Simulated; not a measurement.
in.yaml

```yaml
crystal:
  periodic: [false, false, false]
  atoms:
    - {symbol: Si, position_ang: [0.000000, 0.000000, 0.804186]}
    - {symbol: B, position_ang: [0.000000, 0.000000, -2.525416]}
    - {symbol: H, position_ang: [0.000000, 2.158592, 2.339577]}
    - {symbol: H, position_ang: [0.000000, -2.158592, 2.339577]}
basis:
  gaussian: {orbitals: 6-31G}
magnetization: {spin_polarized: false, initial_magnetization: 3}
correlation: {method: bccd_t, electrons: outside_noble_gas}
```

```sh
$ dft run in.yaml --threads 1 --pin off --events-out ev --progress --plain --max-ram 2393MiB
```

The program prints:

```
330 factors; integrals over basis functions are off by at most 1.4e-4 eV
mean field evaluation 1: about -8549.4643 eV, gradient 9.0e0 eV
mean field evaluation 2: about -8549.4902 eV, gradient 8.9e0 eV
mean field evaluation 4: about -8550.8255 eV, gradient 4.7e0 eV
mean field evaluation 8: about -8552.0498 eV, gradient 1.2e0 eV
mean field evaluation 16: about -8552.0760 eV, gradient 1.1e-2 eV
mean field evaluation 32: about -8553.0240 eV, gradient 4.0e-6 eV
mean field evaluation 64: about -8553.0239 eV, gradient 5.5e-2 eV
mean field evaluation 96: about -8551.9899 eV, gradient 1.3e-6 eV
mean field evaluation 128: about -8552.4562 eV, gradient 1.1e-1 eV
mean field evaluation 160: about -8551.8411 eV, gradient 6.5e-1 eV
...
mean field -8553.02402550 eV, -314.3178354893 hartree, gradient 2.6e-6 eV, S^2 3.750000; 53 other end points of the search recorded, 0 dependent functions left out
...
determinant -8553.02402550 eV, -314.3178354893 hartree, with singles and doubles -8556.41720113 eV, -314.4425323938 hartree
determinant -8552.80419272 eV, -314.3097567837 hartree, with singles and doubles -8556.17935089 eV, -314.4337915584 hartree
determinant -8552.77615889 eV, -314.3087265591 hartree, with singles and doubles -8556.16577062 eV, -314.4332924926 hartree
determinant -8552.45637067 eV, -314.2969745589 hartree, with singles and doubles -8555.84528061 eV, -314.4215147022 hartree
determinant -8552.42123889 eV, -314.2956834900 hartree, with singles and doubles -8555.86226230 eV, -314.4221387678 hartree
determinant -8552.37742802 eV, -314.2940734699 hartree, with singles and doubles -8555.75763949 eV, -314.4182939505 hartree
determinant -8552.32121815 eV, -314.2920077956 hartree, with singles and doubles -8554.57858806 eV, -314.3749646094 hartree
determinant -8552.32060968 eV, -314.2919854348 hartree, with singles and doubles -8554.71155884 eV, -314.3798511957 hartree
determinant -8552.14619858 eV, -314.2855759449 hartree, with singles and doubles -8555.94931676 eV, -314.4253379604 hartree
determinant -8552.11847962 eV, -314.2845572918 hartree, with singles and doubles -8554.43206663 eV, -314.3695800464 hartree
determinant -8552.07933843 eV, -314.2831188798 hartree, with singles and doubles -8554.89306277 eV, -314.3865213422 hartree
determinant -8552.07604781 eV, -314.2829979515 hartree, with singles and doubles -8556.29146509 eV, -314.4379116794 hartree
determinant -8552.03810448 eV, -314.2816035600 hartree, with singles and doubles -8555.34335587 eV, -314.4030693082 hartree
determinant -8552.02367620 eV, -314.2810733304 hartree, with singles and doubles -8554.35534104 eV, -314.3667604329 hartree
determinant -8552.02245530 eV, -314.2810284632 hartree, with singles and doubles -8554.72718898 eV, -314.3804255927 hartree
determinant -8552.02127083 eV, -314.2809849350 hartree, with singles and doubles -8554.39491362 eV, -314.3682146985 hartree
determinant -8552.00001752 eV, -314.2802038902 hartree, with singles and doubles -8556.06830059 eV, -314.4297105353 hartree
determinant -8551.98989737 eV, -314.2798319815 hartree, with singles and doubles -8554.28910044 eV, -314.3643261357 hartree
determinant -8551.86197583 eV, -314.2751309517 hartree, with singles and doubles -8554.34644637 eV, -314.3664335597 hartree
determinant -8551.86063786 eV, -314.2750817820 hartree, with singles and doubles -8556.06932432 eV, -314.4297481567 hartree
determinant -8551.80774567 eV, -314.2731380297 hartree, with singles and doubles -8556.00984419 eV, -314.4275623021 hartree
determinant -8551.79055887 eV, -314.2725064265 hartree, with singles and doubles -8555.10690634 eV, -314.3943799484 hartree
determinant -8551.72499273 eV, -314.2700969153 hartree, with singles and doubles -8554.09574810 eV, -314.3572205682 hartree
determinant -8551.29698238 eV, -314.2543678253 hartree, with singles and doubles -8553.49441998 eV, -314.3351221674 hartree
determinant -8551.18831371 eV, -314.2503743252 hartree, with singles and doubles -8555.70333521 eV, -314.4162983049 hartree
determinant -8551.15111393 eV, -314.2490072587 hartree, with singles and doubles -8555.75425710 eV, -314.4181696501 hartree
determinant -8551.12509265 eV, -314.2480509940 hartree, with singles and doubles -8555.68098390 eV, -314.4154769093 hartree
determinant -8551.12211400 eV, -314.2479415308 hartree, with singles and doubles -8555.61834775 eV, -314.4131750733 hartree
determinant -8550.87492799 eV, -314.2388576123 hartree, with singles and doubles -8555.22070902 eV, -314.3985621195 hartree
determinant -8550.65350826 eV, -314.2307205873 hartree, with singles and doubles -8555.11046224 eV, -314.3945106250 hartree
determinant -8549.98649568 eV, -314.2062083273 hartree, with singles and doubles -8554.62347527 eV, -314.3766141841 hartree
determinant -8549.89427466 eV, -314.2028192671 hartree, with singles and doubles -8554.51173360 eV, -314.3725077536 hartree
determinant -8553.02402550 eV, -314.3178354893 hartree, with singles and doubles -8556.43943488 eV, -314.4433494690 hartree
determinant -8552.80419272 eV, -314.3097567837 hartree, with singles and doubles -8556.19506867 eV, -314.4343691763 hartree
determinant -8552.77615889 eV, -314.3087265591 hartree, with singles and doubles -8556.17606043 eV, -314.4336706363 hartree
determinant -8552.14619858 eV, -314.2855759449 hartree, with singles and doubles -8556.47491194 eV, -314.4446532269 hartree
determinant -8552.07604781 eV, -314.2829979515 hartree, with singles and doubles -8556.37105989 eV, -314.4408367343 hartree
determinant -8552.00001752 eV, -314.2802038902 hartree, with singles and doubles -8556.41137375 eV, -314.4423182414 hartree
determinant -8551.86063786 eV, -314.2750817820 hartree, with singles and doubles -8556.13754561 eV, -314.4322552428 hartree
determinant -8551.80774567 eV, -314.2731380297 hartree, with singles and doubles -8556.07780378 eV, -314.4300597712 hartree
...
determinant -8551.66552909 eV, -314.2679116669 hartree, with singles and doubles -8556.39445816 eV, -314.4416966049 hartree
determinant -8551.66552909 eV, -314.2679116669 hartree, with singles and doubles -8556.42969308 eV, -314.4429914643 hartree
unrestricted determinant -8554.04582660 eV, -314.3553859870 hartree, S^2 4.5457
6 core orbitals not correlated: weight in the atoms' cores, before any rotation towards them, 1.000 or more for the frozen orbitals, at most 0.000 for the correlated occupied ones
reference -8553.02402550 eV, -314.3178354893 hartree; 6, 3 occupied and 14, 17 virtual orbitals, 330 factors
second order -1.90719682 eV of doubles, -0.01502540 eV of singles
...
cycle  23  -3.41058608 eV  change   -2.5e-5 eV  update   6.1e-5
cycle  24  -3.41060078 eV  change   -1.5e-5 eV  update   5.2e-5
cycle  25  -3.41058715 eV  change    1.4e-5 eV  update   4.1e-5
cycle  26  -3.41056301 eV  change    2.4e-5 eV  update   3.2e-5
cycle  27  -3.41055248 eV  change    1.1e-5 eV  update   2.5e-5
cycle  28  -3.41055077 eV  change    1.7e-6 eV  update   2.0e-5
cycle  29  -3.41055631 eV  change   -5.5e-6 eV  update   1.6e-5
cycle  30  -3.41055968 eV  change   -3.4e-6 eV  update   1.3e-5
cycle  31  -3.41055850 eV  change    1.2e-6 eV  update   1.2e-5
cycle  32  -3.41055506 eV  change    3.4e-6 eV  update   1.1e-5
perturbative correction -0.08836648 eV, -0.0032474082 hartree
Total energy: -8556.52294704 eV, -314.4464184840 hartree
```

The singles that turn the determinant into the Brueckner one have T1 = 0.061.

Ran on 1 thread of Arm Neoverse V2, shared host: 6.5 s wall, 0.08 GiB peak host memory.
